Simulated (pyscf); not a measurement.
## Routes from `[NH2][B]([OH])[Cl]` + `[ClH]`

Candidate steps break at most two bonds and form at most two. Each was searched with GFN2-xTB (tblite) first. Single points on ωB97X-D3(BJ)/def2-SVP structures (PySCF, gas phase). Energies: ωB97M-D3(BJ)/def2-TZVP, kcal/mol, from the separated reactants, singlet surface.

| products | type | ΔE‡ | ΔE | ΔG‡ 298 K | ΔG‡ 900 K | ν‡ (cm⁻¹) |
|---|---|---|---|---|---|---|
| HO–B(Cl)–Cl + NH₃ | four-centre exchange | 12.5 | +8.1 | 22.9 | 44.4 | 792i |
| H₂N–B(Cl)–Cl + H₂O | four-centre exchange | 24.8 | +10.2 | 35.3 | 57.0 | 636i |

Row 1: On the product side the descent ends in an adduct with a B–N contact, 18.4 kcal/mol under the separated species and 23.2 kcal/mol under the saddle at ωB97X-D3(BJ)/def2-TZVP. Row 2: On the reactant side the descent ends in a complex, 6.0 kcal/mol under the separated species and 30.5 kcal/mol under the saddle at ωB97X-D3(BJ)/def2-TZVP. 

Plain bond fissions and candidates not yet searched are not listed, and one of them may be faster. Each barrier is that of the saddle found; lower ones may exist.
